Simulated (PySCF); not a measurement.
## The first ionisation energy along the noble gases

Calculated with PySCF 2.14 from differences of total energies of unrestricted determinants, without spin-orbit coupling. Values in eV. The last column holds reference values (NIST; (s) semi-empirical, (t) theoretical, else measured). Unmarked ones compare directly (S terms, centres of terms, or small fine structure); those marked * lie between the lowest fine-structure levels and include a spin-orbit shift.

```json
{"element": "He (aug-cc-pVQZ with one added diffuse shell each of s, p, d, f type, non-relativistic)", "configurations": "1s2 → 1s1", "UHF": "23.448", "PBE": "24.468", "PBE0": "24.448", "r2SCAN": "24.622", "MP2 (valence)": "24.421", "SCS-MP2 (valence)": "24.615", "reference": "24.587"}
{"element": "Ne (aug-cc-pVQZ with one added diffuse shell each of s, p, d, f, g type, non-relativistic)", "configurations": "[Ne] → [He] 2s2 2p5", "UHF": "19.660", "PBE": "21.661", "PBE0": "21.451", "r2SCAN": "21.483", "MP2 (valence)": "21.736", "SCS-MP2 (valence)": "21.599", "reference": "21.597"}
{"element": "Ar (aug-cc-pV(Q+d)Z with one added diffuse shell each of s, p, d, f, g type, non-relativistic)", "configurations": "[Ar] → [Ne] 3s2 3p5", "UHF": "14.549", "PBE": "15.705", "PBE0": "15.715", "r2SCAN": "15.754", "MP2 (valence)": "15.849", "SCS-MP2 (valence)": "15.761", "reference": "15.819"}
{"element": "Kr (aug-cc-pVQZ-PP with one added diffuse shell each of s, p, d, f, g type with ECP10MDF, ECP)", "configurations": "[Kr] → [Ar] 3d10 4s2 4p5", "UHF": "13.038", "PBE": "13.990", "PBE0": "14.040", "r2SCAN": "14.122", "MP2 (valence)": "14.140", "SCS-MP2 (valence)": "14.071", "reference": "14.222"}
{"element": "Rn (aug-cc-pVQZ-PP with one added diffuse shell each of s, p, d, f, g type with ECP60MDF, ECP)", "configurations": "[Rn] → [Xe] 4f14 5d10 6s2 6p5", "UHF": "10.748", "PBE": "11.610", "PBE0": "11.664", "r2SCAN": "11.665", "MP2 (valence)": "11.640", "SCS-MP2 (valence)": "11.597", "reference": "10.748 *"}
```

**Question.** Fill in the row of Xe (aug-cc-pVQZ-PP with one added diffuse shell each of s, p, d, f, g type with ECP28MDF, ECP) ([Xe] → [Kr] 4d10 5s2 5p5).

**Answer.** UHF 11.449; PBE 12.324; PBE0 12.386; r2SCAN 12.420; MP2 (valence) 12.411; SCS-MP2 (valence) 12.358; reference 12.565 (eV).

"Valence" correlates the outer s and p shells and, in groups 3 to 12 and the f block, the outer d or f shell, open or full, or the next shell where the ion has no valence electron left; the wider scheme adds the next inner shell.
